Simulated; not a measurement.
## What a trial cell of YB relaxes into

These are results of DFT PBE, scalar-relativistic, plane waves, PAW, not measurements. Cutoff 420 eV, Γ-centred k mesh, Gaussian smearing, no spin polarisation in the final step.

The start puts YB on the CrB structure type (Cmcm, No. 63), with Y in place of Cr, at a guessed volume.

```
CELL_PARAMETERS angstrom
1.83887 -4.85188 0.00000
1.83887 4.85188 0.00000
0.00000 0.00000 3.65289
ATOMIC_POSITIONS crystal
Y 0.85400 0.14600 0.75000
Y 0.14600 0.85400 0.25000
B 0.55000 0.45000 0.75000
B 0.45000 0.55000 0.25000
```

Cell and atoms relax at zero pressure; the relaxation can't lower the symmetry of the start. After a coarse first stage the cell is made exact in the group found at 0.06 Å.

Formation energies are uncorrected and refer to the elements' standard structures at the same level.

Task: Describe the relaxed structure.

Result: It keeps Cmcm (No. 63), but not the shape of the type it started on. Conventional cell: a = 3.559 Å, b = 12.902 Å, c = 3.197 Å. Y has 6 B at 2.61–2.73 Å; B has 2 B at 1.70 Å.

```xyz
4
Lattice="1.7793 -6.4512 0.0000 1.7793 6.4512 0.0000 0.0000 0.0000 3.1972" Properties=species:S:1:pos:R:3 pbc="T T T"
Y     1.7793   -4.8397    2.3979
Y     1.7793    4.8397    0.7993
B     1.7793   -0.2951    2.3979
B     1.7793    0.2951    0.7993
```

Task: What are its volume, energy, density and gap?

Result: The volume per atom is 18.35 Å³ and the density is 4.51 g/cm³. The energy over the elements is -0.41 eV/atom and the gap on the 14×14×14 mesh is 0 eV (a metal).

The final run used a 14×14×14 mesh on its 4-atom cell and 0.10 eV smearing. The k mesh leaves about 4 meV/atom of noise in metals. Symmetry constrained the relaxation, so the result can be a saddle point. The steps took about 2.7 core-minutes in all.